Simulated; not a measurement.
Geometry optimisation, RKS B3LYP/6-31G.

Input:

```yaml
crystal:
  periodic: [false, false, false]
  atoms:
    - { symbol: C, position_ang: [-1.5215, 1.9131, 1.2967] }
    - { symbol: C, position_ang: [-0.7404, 1.1334, 1.0147] }
    - { symbol: C, position_ang: [0.255, 0.1316, 0.6774] }
    - { symbol: C, position_ang: [0.0617, -0.5431, -0.65] }
    - { symbol: "N", position_ang: [1.017, -1.5439, -1.0111] }
    - { symbol: H, position_ang: [-2.3094, 2.7024, 1.526] }
    - { symbol: H, position_ang: [0.3586, -0.6166, 1.495] }
    - { symbol: H, position_ang: [1.3093, 0.6319, 0.6436] }
    - { symbol: H, position_ang: [-0.0748, 0.2087, -1.4056] }
    - { symbol: H, position_ang: [-0.9808, -1.0596, -0.5734] }
    - { symbol: H, position_ang: [0.7738, -1.9564, -1.8724] }
    - { symbol: H, position_ang: [1.9285, -1.0567, -1.107] }
basis:
  gaussian: { orbitals: "6-31G" }
hamiltonian:
  xc: b3lyp
relax:
  f_tol: 0.02
  max_steps: 50
```

Run as:

```bash
$ dft run input.yaml --threads 1 --pin off --max-ram 2048MiB --backend cpu --events-out ev --progress --plain --runs-dir out
```

Q: Where does it end, and by what steps?

A: The run converged. Limits of this set-up: no polarisation functions. After 8 steps the energy has fallen by 0.823 eV; H11 moved furthest, 0.35 Å. The start is strongly strained (largest force component 9 eV/Å).

| step | energy less start (eV) | largest force component (eV/Å) | accepted |
| --- | --- | --- | --- |
| 0 | 0.0000 | 8.512 | yes |
| 1 | -0.7575 | 0.934 | yes |
| 2 | -0.8067 | 0.353 | yes |
| 3 | -0.8145 | 0.238 | yes |
| 4 | -0.8196 | 0.352 | yes |
| 5 | -0.8167 | 0.384 | no |
| 6 | -0.8221 | 0.060 | yes |
| 7 | -0.8226 | 0.052 | yes |
| 8 | -0.8231 | 0.016 | yes |

```xyz
12
Properties=species:S:1:pos:R:3
C -1.577 1.961 1.339
C -0.727 1.144 1.051
C 0.282 0.151 0.680
C 0.018 -0.490 -0.706
N 1.060 -1.462 -1.020
H -2.320 2.677 1.598
H 0.329 -0.657 1.420
H 1.279 0.616 0.669
H -0.090 0.317 -1.453
H -0.942 -1.017 -0.671
H 0.792 -2.216 -1.637
H 1.971 -1.079 -1.237
```

Whether the end is a true minimum wasn't checked by a vibrational analysis.

The run took 30 s on 1 thread of Arm Neoverse V1, with other jobs on the host, peak memory 0.13 GiB.
